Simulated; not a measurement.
LuIO:
```
CELL_PARAMETERS angstrom
      3.84823     0.00000     0.00000
      0.00000     3.84823     0.00000
      0.00000     0.00000     9.29177
ATOMIC_POSITIONS crystal
  Lu 0.00000 0.50000 0.38576
  Lu 0.50000 0.00000 0.61424
  I  0.50000 0.00000 0.18250
  I  0.00000 0.50000 0.81750
  O  0.00000 0.00000 0.50000
  O  0.50000 0.50000 0.50000
```

Relaxed with r²SCAN+D4. Special points in fractions of this cell's reciprocal vectors: Γ (0.000, 0.000, 0.000); X (0.000, 0.500, 0.000); M (0.500, 0.500, 0.000); Z (0.000, 0.000, 0.500); R (0.000, 0.500, 0.500); A (0.500, 0.500, 0.500).

Question: List the band energies nearest the valence-band maximum at these points for DFT-r²SCAN+D4 with PAW potentials.

Answer: In eV from the valence-band maximum; about four levels below and three above (degenerate sets whole), none deeper than 8.9 eV; points with the same levels are listed once.

| k | below | above |
|---|---|---|
| Γ | -0.59 -0.59 -0.52 -0.21 -0.21 | 3.89 4.45 4.99 |
| X | -1.47 -1.47 -0.05 -0.05 | 5.43 5.43 5.54 5.54 |
| M | -1.81 -1.81 -1.07 -1.07 | 3.67 3.67 5.13 5.13 |
| Z | -0.43 -0.43 -0.36 -0.36 | 4.09 4.47 4.99 |
| R | -1.25 -1.25 -0.04 -0.04 | 5.32 5.32 5.55 5.55 |
| A | -1.84 -1.84 -1.04 -1.04 | 3.72 3.72 5.24 5.24 |

Space group P4/nmm. A phase with this formula and space group has been measured at room temperature (as given in COD 2216822: Acta Crystallographica Section E 63, i193 (2007)). The cell was relaxed with r²SCAN+D4 under the symmetry of its start; its stability against distortions is not shown here. Spin–orbit coupling is left out wherever it is not named.

Potentials: the later of the program's two PAW sets.
